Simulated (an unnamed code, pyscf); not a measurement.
H₃C–SiH₂–OH → H₃C–O–SiH₃, a concerted two-bond exchange on the singlet surface: C–Si, H–O broken, C–O, H–Si formed. Structures and frequencies: ωB97X-D3(BJ)/def2-SVP in PySCF. Wave-function energies: unnamed code, frozen core, RHF references. In kJ/mol, from the reactant's lowest minimum found.

```json
[
 {"level": "PBE0-D3(BJ)/def2-TZVP", "barrier": "585.96", "reaction energy": "+98.42"},
 {"level": "PBE/def2-TZVP", "barrier": "525.35", "reaction energy": "+96.44"},
 {"level": "CCSD(T)/cc-pV(D+d)Z", "barrier": "588.72", "reaction energy": "+85.04"},
 {"level": "CCSDT(Q)/cc-pV(D+d)Z", "barrier": "581.74", "reaction energy": "+85.26"},
 {"level": "CCSD(T)/cc-pV(T+d)Z", "barrier": "589.51", "reaction energy": "+99.94"},
 {"level": "CCSD(T)/cc-pV(Q+d)Z", "barrier": "591.69", "reaction energy": "+102.33"}
]
```

In cc-pV(D+d)Z, going from CCSD(T) to CCSDT(Q) shifts the barrier by -6.99 and the reaction energy by +0.23 kJ/mol. With HF in the quadruple-zeta basis and the correlation energy extrapolated as X⁻³ from X = 3, 4, CCSD(T) gives 592.19 and +103.98; adding the double-zeta shift gives ΔE‡ = 585.20 and ΔE = +104.21 kJ/mol, without core correlation, relativity or geometry relaxation at these levels. The same reactants have a lower exit, to CH₃• + HO–SiH₂• (no saddle counted: cutting one bond costs +405.64 kJ/mol at ωB97M-D3(BJ), against +603.31 kJ/mol here). One saddle was located; it need not be the lowest between these sides. One closed-shell reference is unstable to symmetry breaking; treat the single-reference values with care.
